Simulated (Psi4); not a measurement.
**MP2/pcseg-3 (density fitting, density fitting for correlation, sweep point 4) run of CHFO (formyl fluoride)**

Aim: the energy change on altering one bond length of CHFO (formyl fluoride) at MP2/pcseg-3 (density fitting, density fitting for correlation, sweep point 4), from 2 runs. 

The calculation is run with Psi4 1.11.

## Step 1: The structure to begin with

CHFO: 4 atoms, total charge 0, spin state singlet. As SMILES, `O=CF`. Geometry: relaxed at PBE0-D4/def2-TZVP.

Bond lengths: O1–C2 1.174 Å, C2–F3 1.336 Å, C2–H4 1.097 Å. Angles: O1–C2–F3 122.9°, O1–C2–H4 127.8°, F3–C2–H4 109.3°.

## Step 2: A single-point energy at MP2/pcseg-3 (density fitting, density fitting for correlation, sweep point 4)

input.inp reads:

```
memory 1600 MB

molecule mol {
  0 1
  O     -0.889340     0.201180     0.827740
  C     -0.046400     0.067520     0.021620
  F      0.585200    -1.091810    -0.181820
  H      0.350540     0.823120    -0.667550
  units angstrom
  symmetry c1
}

set {
  basis pcseg-3
  puream true
  scf_type df
  num_frozen_docc 3
}

e_tot = energy('mp2')
```

On the command line:

```
$ psi4 -n 1 input.inp input.out
```

input.out:

```text
[...]
  Running in c1 symmetry.
[...]
  Nuclear repulsion =   67.665503781209736
[...]
  Multiplicity = 1
[...]
  Nalpha       = 12
  Nbeta        = 12
[...]
    Number of basis functions: 213
[...]
   @DF-RHF iter   1:  -212.76403911776066   -6.78596e-01   2.27355e-03 ADIIS/DIIS
[...]
   @DF-RHF iter  11:  -212.85086893606163   -7.09690e-11   6.90313e-09 DIIS
[...]
    Orbital Energies [Eh]
    ---------------------
    Doubly Occupied:
       1A    -26.342729     2A    -20.598935     3A    -11.435001
       4A     -1.674058     5A     -1.450789     6A     -0.914270
       7A     -0.797769     8A     -0.734599     9A     -0.732512
      10A     -0.642319    11A     -0.560471    12A     -0.514149
[...]
  @DF-RHF Final Energy:  -212.85086893606163
   => Energetics <=
    Nuclear Repulsion Energy =             67.6655037812097362
    One-Electron Energy =                -428.2375401516129614
    Two-Electron Energy =                 147.7211674343415950
    Total Energy =                       -212.8508689360616302
[...]
 Multipole Moments:
 ------------------------------------------------------------------------------------
     Multipole            Electronic (a.u.)      Nuclear  (a.u.)        Total (a.u.)
 ------------------------------------------------------------------------------------
 L = 1.  Multiply by 2.5417464519 to convert [e a0] to [Debye]
 Dipole X            :          0.7204985           -0.2277781            0.4927204
 Dipole Y            :         -1.3279426            1.8022228            0.4742802
 Dipole Z            :         -0.2300152           -0.4500990           -0.6801142
 Magnitude           :                                                    0.9645053
[...]
```

Wall time 5.1 s (1 thread of Intel Xeon at 2.70GHz, shared host); peak memory 0.41 GiB.

## Step 3: The distorted shape at the same level

input.dat reads:

```
memory 1600 mb

molecule system {
  O     -1.087800    -0.176602     1.172308
  C     -0.244860    -0.310262     0.366188
  F      0.386740    -1.469592     0.162748
  H      0.350540     0.823120    -0.667550
  symmetry c1
}

set {
  basis           pcseg-3
  reference       rhf
  puream          true
  scf_type        df
  num_frozen_docc 3
}

energy('mp2')
print_variables()
```

On the command line:

```
$ psi4 -n 1 input.dat output.dat
```

output.dat:

```text
[...]
  Running in c1 symmetry.
[...]
  Nuclear repulsion =   65.850666743989862
[...]
  Multiplicity = 1
[...]
  Nalpha       = 12
  Nbeta        = 12
[...]
    Number of basis functions: 213
[...]
   @DF-RHF iter   1:  -212.65938739282333   -7.78175e-01   2.41751e-03 DIIS/ADIIS
[...]
   @DF-RHF iter  12:  -212.75959840963591   -8.44125e-12   2.78652e-09 DIIS
[...]
    Orbital Energies [Eh]
    ---------------------
    Doubly Occupied:
       1A    -26.359080     2A    -20.613742     3A    -11.474788
       4A     -1.684201     5A     -1.461034     6A     -0.885897
       7A     -0.763620     8A     -0.745189     9A     -0.734748
      10A     -0.608606    11A     -0.571733    12A     -0.470658
[...]
  @DF-RHF Final Energy:  -212.75959840963591
   => Energetics <=
    Nuclear Repulsion Energy =             65.8506667439898621
    One-Electron Energy =                -424.4739347066881692
    Two-Electron Energy =                 145.8636695530624081
    Total Energy =                       -212.7595984096359132
[...]
 Multipole Moments:
 ------------------------------------------------------------------------------------
     Multipole            Electronic (a.u.)      Nuclear  (a.u.)        Total (a.u.)
 ------------------------------------------------------------------------------------
 L = 1.  Multiply by 2.5417464519 to convert [e a0] to [Debye]
 Dipole X            :          0.4991807           -0.0417234            0.4574573
 Dipole Y            :         -1.7683205            2.1563905            0.3880700
 Dipole Z            :          0.1614557           -0.7731288           -0.6116731
 Magnitude           :                                                    0.8567435
[...]
```

Run time: 5.1 s. Hardware: 1 thread of Intel Xeon at 2.70GHz, shared host; peak memory 0.41 GiB.

## Step 4: Outcome

Level: MP2/pcseg-3 (density fitting, density fitting for correlation, sweep point 4), 3 core orbitals frozen.

| quantity | value |
| --- | --- |
| first shape: total energy | -213.53107 Eh |
| first shape: HOMO energy (Hartree–Fock orbitals) | -13.99 eV |
| first shape: LUMO energy (Hartree–Fock orbitals) | 1.94 eV |
| first shape: HOMO–LUMO gap (Hartree–Fock orbitals) | 15.93 eV |
| first shape: correlation energy (3 core orbitals frozen) | -680.2 mEh |
| distorted shape: total energy | -213.45250 Eh |
| distorted shape: HOMO energy (Hartree–Fock orbitals) | -12.81 eV |
| distorted shape: LUMO energy (Hartree–Fock orbitals) | 1.25 eV |
| distorted shape: HOMO–LUMO gap (Hartree–Fock orbitals) | 14.06 eV |
| distorted shape: correlation energy (3 core orbitals frozen) | -692.9 mEh |
| energy change with the C2–H4 bond stretched from 1.097 to 1.645 Å | 2.138 eV |

**Reading.** With the C2–H4 bond stretched from 1.097 to 1.645 Å the energy rises by 2.14 eV (49 kcal/mol). The first shape isn't relaxed at this level, so the change isn't measured from a minimum.
